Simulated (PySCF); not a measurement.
Species: cyclo[20]carbon `C1#CC#CC#CC#CC#CC#CC#CC#CC#CC#C1`, charge 0, multiplicity 1, gas phase. Level: CAM-B3LYP-D3(BJ)/def2-SVP (PySCF). The geometry has D10h symmetry (within 0.05 Å) and had no frequency check at the DFT level, so a distortion to lower symmetry isn't ruled out. 1 Ha = 27.2114 eV.

```json
[
 {"state (all at the geometry of the parent)": "parent, N electrons", "total energy (Ha)": "-760.48745"},
 {"state (all at the geometry of the parent)": "N − 1 electrons", "total energy (Ha)": "-760.19490"},
 {"state (all at the geometry of the parent)": "N + 1 electrons", "total energy (Ha)": "-760.57173"}
]
```

The lowest singlet excitation (Tamm–Dancoff, same level and geometry) is 2.00 eV; the HOMO lies at -7.42 eV against the vacuum level. Excitations are Tamm–Dancoff values on a coarser integration grid. The basis has no diffuse functions, so Rydberg states are missing or too high.

Work out the vertical ionisation energy, the vertical electron affinity and the fundamental gap. How much is the lowest singlet exciton bound, and how far is −ε(HOMO) from the ionisation energy?

IE = E(N − 1) − E(N) = 0.29255 Ha = 7.96 eV. EA = E(N) − E(N + 1) = 0.08428 Ha = 2.29 eV. Both are measured against an electron at rest far away. Fundamental gap IE − EA = 5.67 eV. The basis has no diffuse functions, which puts the anion too high, so the affinity is too small and the gap too large. Exciton binding = fundamental gap − S1 = 5.67 − 2.00 = 3.67 eV for the lone molecule; screening in a film lowers it. IE − (−ε(HOMO)) = 7.96 − 7.42 = 0.54 eV, which is zero for the exact functional.
